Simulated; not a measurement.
## Molecular dynamics of BH8NSi

The input (input.yaml):

```yaml
crystal:
  periodic: [false, false, false]
  atoms:
    - { symbol: B, position_ang: [-0.269779, 0.231521, 0.577012] }
    - { symbol: "N", position_ang: [0.306103, -0.299357, 1.935757] }
    - { symbol: H, position_ang: [-0.332275, -0.754199, 2.571544] }
    - { symbol: H, position_ang: [1.229924, -0.70573, 1.928453] }
    - { symbol: H, position_ang: [0.46625, 0.101235, -0.36575] }
    - { symbol: H, position_ang: [-1.447694, 0.041696, 0.42222] }
    - { symbol: Si, position_ang: [-0.33457, 2.449321, 0.586802] }
    - { symbol: H, position_ang: [-0.902861, 2.546166, -0.785294] }
    - { symbol: H, position_ang: [-1.269613, 3.13257, 1.531481] }
    - { symbol: H, position_ang: [0.956529, 3.201542, 0.614361] }
    - { symbol: H, position_ang: [0.139088, 1.028236, 1.630312] }
basis:
  gaussian: { orbitals: "6-31G*" }
hamiltonian:
  xc: pbe0
  dispersion: d4
md:
  timestep: 0.5
  n_steps: 200
  ensemble: nve
  temperature: 100.0
  initial_velocities: maxwell_boltzmann
  seed: 10592
```

Launched with:

```bash
$ dft run input.yaml --threads 1 --pin off --max-ram 2048MiB --backend cpu --events-out ev --progress --plain --runs-dir out
```

It starts at the highest image of a converged band. Of that band: Neighbouring images differ by up to 1.8 eV, so the band resolves the path poorly. A vibrational analysis at the climbing image gives one clearly imaginary mode, 1440i cm⁻¹: a first-order saddle point.

Output, in part (step lines, the closing report, with atoms numbered from 0):

```
md step     0: t =     0.00 fs  T =   100.0 K  F+E_penalty+E_count = -10165.78878418 eV  E_kin = 0.116334 eV  conserved = -10165.67245018 eV  (23 SCF iters)
md step     1: t =     0.50 fs  T =    98.1 K  F+E_penalty+E_count = -10165.78651088 eV  E_kin = 0.114105 eV  conserved = -10165.67240623 eV  (23 SCF iters)
md step     2: t =     1.00 fs  T =    92.9 K  F+E_penalty+E_count = -10165.78033891 eV  E_kin = 0.108042 eV  conserved = -10165.67229720 eV  (22 SCF iters)
md step     3: t =     1.50 fs  T =    85.8 K  F+E_penalty+E_count = -10165.77196049 eV  E_kin = 0.099803 eV  conserved = -10165.67215739 eV  (22 SCF iters)
md step     4: t =     2.00 fs  T =    78.7 K  F+E_penalty+E_count = -10165.76355576 eV  E_kin = 0.091526 eV  conserved = -10165.67202958 eV  (22 SCF iters)
md step     5: t =     2.50 fs  T =    73.2 K  F+E_penalty+E_count = -10165.75713223 eV  E_kin = 0.085186 eV  conserved = -10165.67194614 eV  (22 SCF iters)
md step     6: t =     3.00 fs  T =    70.6 K  F+E_penalty+E_count = -10165.75402745 eV  E_kin = 0.082113 eV  conserved = -10165.67191409 eV  (22 SCF iters)
md step     7: t =     3.50 fs  T =    71.2 K  F+E_penalty+E_count = -10165.75479020 eV  E_kin = 0.082873 eV  conserved = -10165.67191692 eV  (22 SCF iters)
[... lines left out ...]
Total energy: -10167.38277665 eV, -373.6444253424 hartree
Atom 0 at    -0.071903    -1.439201     1.154338 Å, force    -0.016819    -0.942842     0.143443 eV/Å
Atom 1 at     0.449123    -2.182174     2.230054 Å, force     0.767857     0.808553     0.005106 eV/Å
Atom 2 at     0.080088    -2.092134     3.168689 Å, force    -0.204988    -0.197070    -0.149253 eV/Å
Atom 3 at     1.443009    -2.427138     2.255905 Å, force    -0.596302    -0.049826    -0.139896 eV/Å
Atom 4 at     0.538643    -1.406778     0.127000 Å, force     0.170086     0.131797    -0.023395 eV/Å
Atom 5 at    -1.186276    -1.022245     1.215282 Å, force    -0.120006     0.261418     0.161631 eV/Å
Atom 6 at    -0.489404     4.009432     0.214363 Å, force     0.611700    -0.409753    -0.946693 eV/Å
Atom 7 at     0.428223     2.905114    -0.188098 Å, force     0.004805     0.027458     0.153609 eV/Å
Atom 8 at    -1.713174     3.470026     0.746034 Å, force    -0.999050    -0.362330     0.035488 eV/Å
Atom 9 at    -0.579823     4.936623    -0.920715 Å, force    -0.423769     0.067944    -0.458615 eV/Å
Atom 10 at     0.033216     4.840556     1.239292 Å, force     0.806486     0.664650     1.218576 eV/Å
Dipole moment:     0.198256    -0.087031     0.366665 e Å
```

The steps, from the saved trajectory:

```tsv
time (fs)	T (K)	potential energy less start (eV)	conserved less start (meV/atom)
0	100	0.000	0.00
3	71	0.035	0.05
6	124	-0.027	0.05
9	260	-0.187	-0.04
12	267	-0.194	0.05
15	461	-0.421	-0.09
18	494	-0.458	0.03
21	667	-0.660	0.01
24	890	-0.920	-0.04
27	1016	-1.066	0.03
30	1210	-1.292	-0.03
33	1264	-1.353	0.04
36	1427	-1.544	-0.03
39	1461	-1.583	-0.01
42	1451	-1.572	0.01
45	1471	-1.595	-0.02
48	1402	-1.515	0.06
51	1502	-1.632	-0.01
54	1536	-1.671	0.00
57	1544	-1.679	0.02
60	1561	-1.700	-0.01
63	1508	-1.638	0.04
66	1581	-1.723	-0.01
69	1563	-1.702	0.01
72	1564	-1.703	-0.01
75	1534	-1.669	-0.01
78	1416	-1.530	0.05
81	1468	-1.591	-0.01
84	1498	-1.626	0.03
87	1588	-1.731	-0.02
90	1589	-1.732	-0.01
93	1497	-1.625	0.04
96	1536	-1.671	-0.02
99	1485	-1.610	0.04
```

All steps were run. The conserved energy stayed within 0.099 meV per atom of its start (net change 0.056 meV per atom), so the integration is sound. The kinetic energy rose, since the run started high on the potential surface and went downhill. It ends in pieces (BH4N + H4Si), so much of that is their flight and rotation, not heat. A run of 0.1 ps of so small a system gives no equilibrium averages. The orbitals stay closed-shell, which can raise the energy where a bond breaks towards radicals; this wasn't checked here.

Between its relaxed ends the band would form B1–Si7, N2–H11 and break Si7–H11. These pairs go: B1–Si7 2.22 → 5.54 Å, N2–H11 1.37 → 7.10 Å, Si7–H11 1.83 → 1.42 Å. In the last frame they stand as before the step (other bonds may differ from the relaxed reactants and products). Also parted: B1–H11 1.38 → 6.28 Å. It ends as BH4N + H4Si. Pairs count as bonded within 1.25 times the sum of covalent radii (0.12 Å more for H–H).

Last frame:

```xyz
11
Properties=species:S:1:pos:R:3
B -0.072 -1.439 1.154
N 0.449 -2.182 2.230
H 0.080 -2.092 3.169
H 1.443 -2.427 2.256
H 0.539 -1.407 0.127
H -1.186 -1.022 1.215
Si -0.489 4.009 0.214
H 0.428 2.905 -0.188
H -1.713 3.470 0.746
H -0.580 4.937 -0.921
H 0.033 4.841 1.239
```

Run time: 6.8 min on 1 thread of Arm Neoverse V2, with other jobs on the host, peak memory 0.12 GiB.
